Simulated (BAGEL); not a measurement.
# CASSCF(2,2)/aug-cc-pVDZ (density fitting with cc-pvtz-jkfit, 2 states averaged) run of P2H4 (SMILES PP)

What is the energy change on altering one bond length of P2H4 at CASSCF(2,2)/aug-cc-pVDZ (density fitting with cc-pvtz-jkfit, 2 states averaged)? 

Program for the calculation: BAGEL 1.2.2.

4 further runs of the same task are left out: 1 that didn't finish, 3 set aside as unsound or not needed.

**1. The system as given**

P2H4: 6 atoms, total charge 0, spin state singlet. As SMILES, `PP`. The shape is that of a PBE0-D4/def2-TZVP optimisation. This is one conformer, not always the lowest.

Bond lengths: P1–P2 2.227 Å, P1–H3 1.422 Å, P1–H4 1.422 Å, P2–H5 1.422 Å, P2–H6 1.422 Å. Angles: P1–P2–H5 93.6°, P1–P2–H6 93.6°, P2–P1–H3 93.6°, P2–P1–H4 93.6°, H5–P2–H6 92.0°, H3–P1–H4 92.0°.

**2. The energy at CASSCF(2,2)/aug-cc-pVDZ (density fitting with cc-pvtz-jkfit, 2 states averaged)**

calc.json reads:

```json
{ "bagel": [

{
  "title": "molecule",
  "basis": "aug-cc-pvdz.json",
  "df_basis": "cc-pvtz-jkfit",
  "geometry": [
    { "atom": "P", "xyz": [     0.68993901,    -1.98194476,    -0.15552446 ] },
    { "atom": "P", "xyz": [    -0.69012798,     1.98251168,     0.14758761 ] },
    { "atom": "H", "xyz": [    -0.93919388,    -2.87540727,     1.78579119 ] },
    { "atom": "H", "xyz": [    -1.08111232,    -2.63219952,    -2.06906113 ] },
    { "atom": "H", "xyz": [     0.95015430,     2.88107645,    -1.78182276 ] },
    { "atom": "H", "xyz": [     1.07034088,     2.62596342,     2.07302956 ] }
  ]
},

{
  "title": "hf"
},

{
  "title": "casscf",
  "nstate": 2,
  "nact": 2,
  "nclosed": 16,
  "maxiter": 200,
  "natocc": "true"
},

{
  "title": "print",
  "file": "orbitals.molden",
  "orbitals": "true"
}

]}
```

The basis set aug-cc-pVDZ is read from a file made from the Basis Set Exchange's data (not shown).

Run with:

```sh
$ BAGEL_NUM_THREADS=1 BAGEL calc.json > calc.out
```

Standard output:

```text
* using 1 threads per process

  ===============================================================
  ===============================================================

  *** Geometry ***

  { "atom" : "P", "xyz" : [      0.689939,     -1.981945,     -0.155524 ] },
  { "atom" : "P", "xyz" : [     -0.690128,      1.982512,      0.147588 ] },
  { "atom" : "H", "xyz" : [     -0.939194,     -2.875407,      1.785791 ] },
  { "atom" : "H", "xyz" : [     -1.081112,     -2.632200,     -2.069061 ] },
  { "atom" : "H", "xyz" : [      0.950154,      2.881076,     -1.781823 ] },
  { "atom" : "H", "xyz" : [      1.070341,      2.625963,      2.073030 ] },

  Number of auxiliary basis functions:      362

  Since a DF basis is specified, we compute 2- and 3-index integrals:
    o Being stored without compression. Storage requirement is 0.023 GB

  Number of basis functions:       90
  Number of electrons      :       34

    * METHOD: MOLECULE                             0.10

  *** RHF ***

  === Nuclear Repulsion ===
    88.6190539251

      * DIIS with orbital gradients will be used.

  === RHF iteration (aug-cc-pvdz.json) ===
      0       -683.75553797          0.00830505           0.03
      1       -683.79100519          0.00273110           0.03
      2       -683.79609675          0.00086696           0.03
      3       -683.79653235          0.00019119           0.03
      4       -683.79656610          0.00003679           0.03
      5       -683.79656738          0.00000557           0.03
      6       -683.79656741          0.00000182           0.03
      7       -683.79656741          0.00000035           0.03
      8       -683.79656741          0.00000007           0.03
      9       -683.79656741          0.00000002           0.03
     10       -683.79656741          0.00000000           0.03
    * SCF iteration converged.

    * Permanent dipole moment:
           (   -0.000077,     0.000050,    -0.001309) a.u.

    * METHOD: HF                                   0.41

  ---------------------------
      CASSCF calculation
  ---------------------------

    * nstate   :      2
    * nclosed  :     16
    * nact     :      2
    * nvirt    :     72
  === CASSCF iteration (aug-cc-pvdz.json) ===

    * Using the second-order algorithm

      0  0      -683.79657031     5.55e-03      0.01
      0  1      -683.55083981     0.00e+00      0.01

      1  0      -683.79236753     2.33e-04      0.18
      1  1      -683.57999032     0.00e+00      0.18

      2  0      -683.79250866     1.55e-06      0.17
      2  1      -683.57988616     0.00e+00      0.17

      3  0      -683.79250860     7.41e-08      0.22
      3  1      -683.57988622     0.00e+00      0.22

      4  0      -683.79250861     3.72e-09      0.16
      4  1      -683.57988622     0.00e+00      0.16

    * Second-order optimization converged. *

     guess   0:   closed 1.                   open ..
     guess   1:   closed ..                   open 11

  === FCI iteration ===

      0  0      -683.79248224     1.88e-03      0.00
      0  1      -683.57988621     8.93e-06      0.00

      1  0 *    -683.79250861     2.78e-18      0.00
      1  1 *    -683.57988622     2.75e-16      0.00

     * ci vector, state   0, <S^2> = 0.0000
       2.     0.9999440919

     * ci vector, state   1, <S^2> = 0.0000
       ab    -0.7070846984
       ba    -0.7070846984

    * METHOD: CASSCF                               0.80

    * METHOD: PRINT                                0.01

  ===============================================================
```

It took 1.5 s on 1 thread of Arm Neoverse V2, shared host; peak memory 0.091 GiB.

**3. The distorted shape, same level**

casscf.json reads:

```json
{ "bagel" : [

{
  "title" : "molecule",
  "basis" : "aug-cc-pvdz.json",
  "df_basis" : "cc-pvtz-jkfit",
  "geometry" : [
    { "atom" : "P", "xyz" : [  0.85392377, -1.89211285, -0.34841447 ] },
    { "atom" : "P", "xyz" : [ -0.52614322,  2.07234359, -0.04530240 ] },
    { "atom" : "H", "xyz" : [ -0.77520912, -2.78557536,  1.59290117 ] },
    { "atom" : "H", "xyz" : [ -0.91712755, -2.54236761, -2.26195115 ] },
    { "atom" : "H", "xyz" : [  0.95015430,  2.88107645, -1.78182276 ] },
    { "atom" : "H", "xyz" : [  1.23432564,  2.71579533,  1.88013954 ] }
  ]
},
{
  "title" : "hf"
},
{
  "title" : "casscf",
  "nstate" : 2,
  "nact" : 2,
  "nclosed" : 16,
  "maxiter" : 200,
  "natocc" : true
},
{
  "title" : "print",
  "file" : "orbitals.molden",
  "orbitals" : true
}

]}
```

The basis set aug-cc-pVDZ is read from a file made from the Basis Set Exchange's data (not shown).

Run with:

```sh
$ BAGEL_NUM_THREADS=1 BAGEL casscf.json > casscf.out
```

Standard output:

```text
* using 1 threads per process

  ===============================================================
  ===============================================================

  *** Geometry ***

  { "atom" : "P", "xyz" : [      0.853924,     -1.892113,     -0.348414 ] },
  { "atom" : "P", "xyz" : [     -0.526143,      2.072344,     -0.045302 ] },
  { "atom" : "H", "xyz" : [     -0.775209,     -2.785575,      1.592901 ] },
  { "atom" : "H", "xyz" : [     -0.917128,     -2.542368,     -2.261951 ] },
  { "atom" : "H", "xyz" : [      0.950154,      2.881076,     -1.781823 ] },
  { "atom" : "H", "xyz" : [      1.234326,      2.715795,      1.880140 ] },

  Number of auxiliary basis functions:      362

  Since a DF basis is specified, we compute 2- and 3-index integrals:
    o Being stored without compression. Storage requirement is 0.023 GB

  Number of basis functions:       90
  Number of electrons      :       34

    * METHOD: MOLECULE                             0.10

  *** RHF ***

  === Nuclear Repulsion ===
    89.3482801401

      * DIIS with orbital gradients will be used.

  === RHF iteration (aug-cc-pvdz.json) ===
      0       -683.74492562          0.00843385           0.03
      1       -683.78071328          0.00276267           0.03
      2       -683.78579285          0.00083677           0.03
      3       -683.78619261          0.00019335           0.03
      4       -683.78622513          0.00003744           0.03
      5       -683.78622632          0.00000998           0.03
      6       -683.78622639          0.00000355           0.03
      7       -683.78622640          0.00000097           0.03
      8       -683.78622640          0.00000025           0.03
      9       -683.78622640          0.00000007           0.03
     10       -683.78622640          0.00000002           0.03
     11       -683.78622640          0.00000001           0.03
    * SCF iteration converged.

    * Permanent dipole moment:
           (   -0.027406,    -0.028440,     0.043874) a.u.

    * METHOD: HF                                   0.44

  ---------------------------
      CASSCF calculation
  ---------------------------

    * nstate   :      2
    * nclosed  :     16
    * nact     :      2
    * nvirt    :     72
  === CASSCF iteration (aug-cc-pvdz.json) ===

    * Using the second-order algorithm

      0  0      -683.78622923     5.54e-03      0.01
      0  1      -683.54054896     0.00e+00      0.01

      1  0      -683.78203449     2.44e-04      0.21
      1  1      -683.56928176     0.00e+00      0.21

      2  0      -683.78217861     1.45e-06      0.23
      2  1      -683.56917778     0.00e+00      0.23

      3  0      -683.78217848     6.57e-08      0.22
      3  1      -683.56917791     0.00e+00      0.22

      4  0      -683.78217849     3.30e-09      0.21
      4  1      -683.56917791     0.00e+00      0.21

    * Second-order optimization converged. *

     guess   0:   closed 1.                   open ..
     guess   1:   closed ..                   open 11

  === FCI iteration ===

      0  0      -683.78215352     1.83e-03      0.00
      0  1      -683.56917791     1.34e-05      0.00

      1  0 *    -683.78217849     2.22e-16      0.00
      1  1 *    -683.56917791     1.18e-17      0.00

     * ci vector, state   0, <S^2> = 0.0000
       2.     0.9999034784

     * ci vector, state   1, <S^2> = 0.0000
       ab    -0.7070549645
       ba    -0.7070549645

    * METHOD: CASSCF                               0.96

    * METHOD: PRINT                                0.01

  ===============================================================
```

It took 1.6 s on 1 thread of Arm Neoverse V2, shared host; peak memory 0.091 GiB.

**4. Outcome**

Level: CASSCF(2,2)/aug-cc-pVDZ (density fitting with cc-pvtz-jkfit, 2 states averaged).

| quantity | value |
| --- | --- |
| first shape: energy of the lowest of 2 roots | -683.79251 Eh |
| first shape: lowest excitation energy within this active space | 5.79 eV |
| distorted shape: energy of the lowest of 2 roots | -683.78218 Eh |
| distorted shape: lowest excitation energy within this active space | 5.80 eV |
| energy change with the P2–H5 bond shortened from 1.422 to 1.280 Å | 0.281 eV |

In words: With the P2–H5 bond shortened from 1.422 to 1.280 Å the energy rises by 0.28 eV (27.1 kJ/mol). The first shape isn't relaxed at this level, so the change isn't measured from a minimum. The orbitals (first shape) are averaged over several states, so each root lies above its own optimum (it can stand above Hartree-Fock), and forces and dipoles share that bias. The orbitals (distorted shape) are averaged over several states, so each root lies above its own optimum (it can stand above Hartree-Fock), and forces and dipoles share that bias.
